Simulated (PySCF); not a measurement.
# P4H4 (cyclo-(PH)4): levels of theory compared

We compute a comparison of 5 runs (HF/STO-3G, HF/3-21G, B3LYP/6-31G*, PBE0/def2-SVP, TPSS/aug-cc-pVDZ) of P4H4 (cyclo-(PH)4). The job is set up through a Python script.

Program for the calculation: PySCF 2.14.0.

**1. Starting point**

P4H4 has 8 atoms, charge 0, and is taken as a singlet. Geometry: relaxed at GFN2-xTB.

Bond lengths: P1–P2 2.235 Å, P2–P3 2.234 Å, P1–P4 2.203 Å, P3–P4 2.202 Å, P1–H5 1.396 Å, P2–H6 1.402 Å, P3–H7 1.396 Å, P4–H8 1.397 Å. Some angles: P1–P2–P3 84.8°, P2–P1–P4 88.0°, P2–P3–P4 88.0°, P1–P4–P3 86.4°, P1–P2–H6 94.8°, P3–P2–H6 94.7°, P2–P1–H5 96.3°, P4–P1–H5 95.7°, P2–P3–H7 96.6°, P4–P3–H7 95.5°.

**2. Energy and forces at HF/STO-3G (run 1)**

The input, calc.py:

```python
from pyscf import gto

mol = gto.Mole()
mol.atom = [
    ('P', (-0.491250, -0.872080, -1.274750)),
    ('P', (-0.379150, -1.353090, 0.904510)),
    ('P', (1.323920, 0.092240, 0.930150)),
    ('P', (0.406940, 1.084400, -0.809240)),
    ('H', (-1.813720, -0.424160, -1.265890)),
    ('H', (-1.340150, -0.405100, 1.284610)),
    ('H', (0.783400, 0.961220, 1.880180)),
    ('H', (1.510010, 0.916570, -1.649580)),
]
mol.basis = 'sto-3g'
mol.spin = 0
mol.charge = 0
mol.max_memory = 1860
mol.verbose = 4
mol.build()

mf = mol.RHF()
mf.conv_tol = 1e-10
mf.kernel()
if not mf.converged:
    mf = mf.newton().run(mf.mo_coeff, mf.mo_occ)

e_tot = mf.e_tot
print('E(%s) = %.9f' % ('HF', e_tot))
grad = mf.nuc_grad_method().kernel()
mf.analyze()
```

On the command line:

```sh
OMP_NUM_THREADS=1 python calc.py
```

What it wrote:

```text
PySCF version 2.14.0

[... 77 lines left out ...]
Two-electron Energy =                  876.859914126822673
[... 7 lines left out ...]
MO #4   energy= -78.893348153077   occ= 2
[... 5 lines left out ...]
MO #10  energy= -5.04763209116226  occ= 2
[... 5 lines left out ...]
MO #16  energy= -5.04481236049186  occ= 2
[... 5 lines left out ...]
MO #22  energy= -0.759466523327232 occ= 2
[... 5 lines left out ...]
MO #28  energy= -0.344685862691296 occ= 2
[... 5 lines left out ...]
MO #34  energy= 0.320398785956668  occ= 0
[... 5 lines left out ...]
MO #40  energy= 0.587686310741794  occ= 0
[... 51 lines left out ...]
Dipole moment(X, Y, Z, Debye): -0.52627,  0.59224,  0.17113
```

Run time: 3.3 s. Hardware: 1 thread of Intel Xeon at 2.70GHz, shared host; peak memory 0.12 GiB.

**3. Energy and forces at HF/3-21G (run 2)**

The input, input.py:

```python
from pyscf import gto

mol = gto.Mole()
mol.atom = [
    ('P', (-0.491250, -0.872080, -1.274750)),
    ('P', (-0.379150, -1.353090, 0.904510)),
    ('P', (1.323920, 0.092240, 0.930150)),
    ('P', (0.406940, 1.084400, -0.809240)),
    ('H', (-1.813720, -0.424160, -1.265890)),
    ('H', (-1.340150, -0.405100, 1.284610)),
    ('H', (0.783400, 0.961220, 1.880180)),
    ('H', (1.510010, 0.916570, -1.649580)),
]
mol.verbose = 4
mol.max_memory = 1860
mol.charge = 0
mol.basis = '3-21g'
mol.build()

mf = mol.RHF()
mf.conv_tol = 1e-10
mf.kernel()
if not mf.converged:
    mf = mf.newton().run(mf.mo_coeff, mf.mo_occ)

energy = mf.e_tot
print(f'total energy: {energy:.8f} hartree')
grad = mf.nuc_grad_method().kernel()
dip = mf.dip_moment()
pop, q = mf.mulliken_pop()
```

On the command line:

```sh
OMP_NUM_THREADS=1 python input.py
```

What it wrote:

```text
PySCF version 2.14.0

[... 62 lines left out ...]
converged SCF energy = -1358.24168223826
total energy: -1358.24168224 hartree
[... 11 lines left out ...]
Dipole moment(X, Y, Z, Debye): -1.14725,  1.37579,  0.33755
[... 69 lines left out ...]
charge of    7H =      0.03248
```

Wall time 3.3 s (1 thread of Intel Xeon at 2.70GHz, shared host); peak memory 0.13 GiB.

Runs 3 to 4 aren't shown in full; the table further down has their settings and results.

**4. Energy and forces at TPSS/aug-cc-pVDZ (run 5)**

The input, run.py:

```python
# cyclo-(PH)4
from pyscf import gto, dft

molecule = gto.M(
    atom='''
P     -0.928328    -1.647992    -2.408928
P     -0.716490    -2.556970     1.709276
P      2.501846     0.174308     1.757729
P      0.769005     2.049219    -1.529242
H     -3.427434    -0.801546    -2.392185
H     -2.532516    -0.765528     2.427561
H      1.480411     1.816443     3.553025
H      2.853505     1.732066    -3.117254
''',
    max_memory=1860,
    charge=0,
    verbose=3,
    basis='aug-cc-pvdz',
    unit='bohr',
)

ks = dft.RKS(molecule)
ks.xc = 'tpss'
ks.grids.level = 5
ks.conv_tol = 1e-10
ks.kernel()
if not ks.converged:
    ks = ks.newton().run(ks.mo_coeff, ks.mo_occ)

energy = ks.e_tot
print('E = %.10f Eh' % energy)
grad = ks.nuc_grad_method().kernel()
dip = ks.dip_moment()
pop, q = ks.mulliken_pop()
```

On the command line:

```sh
OMP_NUM_THREADS=1 python run.py
```

What it wrote:

```text
converged SCF energy = -1367.92067112266
[... 9 lines left out ...]
Dipole moment(X, Y, Z, Debye): -0.65374,  0.78405,  0.19189
[... 153 lines left out ...]
charge of    7H =      0.59988
```

It took 1.8 min on 1 thread of Intel Xeon at 2.70GHz, shared host; peak memory 1.6 GiB.

**5. The series**

```tsv
run	level	Cartesian functions	integration grid	energy (Eh)	dipole moment (D)	HOMO energy (eV)	LUMO energy (eV)	wall time
1	HF/STO-3G	no	–	-1349.992410	0.81	-5.92	8.39	3.3 s
2	HF/3-21G	no	–	-1358.241682	1.82	-9.27	1.44	3.3 s
3	B3LYP/6-31G* (Cartesian functions)	yes	5	-1367.797744	1.38	-6.42	-1.51	48 s
4	PBE0/def2-SVP	no	5	-1366.866911	1.39	-6.65	-1.14	31 s
5	TPSS/aug-cc-pVDZ	no	5	-1367.920671	1.04	-5.72	-2.09	1.8 min
```

**6. Summary of results**

| quantity | value |
| --- | --- |
| run 5: total energy | -1367.92067 Eh |
| run 5: dipole moment | 1.04 D |
| run 5: HOMO energy | -5.72 eV |
| run 5: LUMO energy | -2.09 eV |
| run 5: HOMO–LUMO gap | 3.62 eV |
| run 5: largest force on an atom | 1.299 eV/Å |

What this shows: The dipole moment (its size) runs from 0.81 D (HF/STO-3G) to 1.82 D (HF/3-21G). The HOMO–LUMO gap runs from 3.62 eV (TPSS/aug-cc-pVDZ) to 14.31 eV (HF/STO-3G). The two ends differ in method and basis. Totals of different functionals can't be ranked against each other. In run 1 the basis is minimal, so the values are rough. All runs together took 3.2 min, the longest 1.8 min.
